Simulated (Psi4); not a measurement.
Here is a job for Psi4.
```
memory 2 GB

molecule {
0 2
S    -0.00127787    0.06970181    1.20878531
C    -0.01316788    1.23910850   -0.02540317
C     0.01247167   -1.17275513    0.00395312
C    -0.00754797    0.76302635   -1.27874893
C     0.00761731   -0.66385036   -1.25401862
H     0.02325580   -2.19950722    0.31126409
H    -0.01339697    1.35042145   -2.17665447
H     0.01434834   -1.25931936   -2.14986897
}

set {
  basis 6-31g*
  reference uks
}

energy('r2scan')
print_variables()
```

What does this run give for the nuclear repulsion energy, number of basis functions, total energy, dipole moment, <S^2>?


The nuclear repulsion energy comes out as 193.3826 Eh and the number of basis functions comes out as 85. The total energy is -552.1773 Eh and the dipole moment is 1.16 D. The <S^2> is 0.767.

These values belong to the state on which the SCF converged, which isn't shown to be the lowest.
